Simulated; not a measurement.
The gradient vanishes at this geometry of H6Si2, reached from a start meant as disilane, here in pieces H3Si + H3Si.

```xyz
8

Si    -1.7021    -0.0009     0.0000
Si     1.7022     0.0009     0.0000
H     -3.1876     0.0004     0.0000
H     -1.0173     1.3018     0.0000
H     -1.0197    -1.3049     0.0000
H      3.1876    -0.0004     0.0000
H      1.0174    -1.3018     0.0000
H      1.0198     1.3049     0.0000
```
Charge 0, spin multiplicity 1.

Q: Is this stationary point a minimum or a saddle point for PBE/def2-TZVP, restricted as run? Give the evidence from the Hessian.

A: Saddle of order 4, 686i, 596i, 291i, 265i cm⁻¹. Vibrational wavenumbers (cm⁻¹): 686i, 596i, 291i, 265i, 152, 212 (the lowest ones). The lowest imaginary mode moves mainly H4, H7, H5, H8. Stepping along it and relaxing lowers the energy by 93.8 kcal/mol: it rearranges (formed Si1–Si2), SMILES [SiH3][SiH3], and the point group is then D3d (minimum).
